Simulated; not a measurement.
Results of r²SCAN+rVV10 (PAW) for PdS (P4₂/m, No. 84).

Run with plane-wave cutoff 560 eV, 10×10×8 k mesh (along the axes of the cell as run), Fermi–Dirac smearing 0.05 eV, scalar-relativistic PAW data made under PBE.

Cell (relaxed at this level):

```
CELL_PARAMETERS angstrom
      6.44574     0.00000     0.00000
      0.00000     6.44574     0.00000
      0.00000     0.00000     6.61525
ATOMIC_POSITIONS crystal
  Pd 0.00000 0.50000 0.00000
  Pd 0.50000 0.00000 0.50000
  Pd 0.00000 0.00000 0.25000
  Pd 0.00000 0.00000 0.75000
  Pd 0.46868 0.25774 0.00000
  Pd 0.53132 0.74226 0.00000
  Pd 0.74226 0.46868 0.50000
  Pd 0.25774 0.53132 0.50000
  S  0.19350 0.30764 0.22908
  S  0.80650 0.69236 0.22908
  S  0.69236 0.19350 0.72908
  S  0.30764 0.80650 0.72908
  S  0.80650 0.69236 0.77092
  S  0.19350 0.30764 0.77092
  S  0.30764 0.80650 0.27092
  S  0.69236 0.19350 0.27092
```

Question: Predict the bulk modulus B0, band gap and pressure derivative B′ of the bulk modulus.

Answer: 
bulk modulus B0: 130 GPa
band gap: 0.17 eV (on the SCF k mesh)
pressure derivative B′ of the bulk modulus: 5.1

Note: the bulk modulus comes from volumes at which shape and atoms were relaxed.

Spin–orbit coupling is not included.

Cost on a shared machine: around 2.4 core-hours (rough).
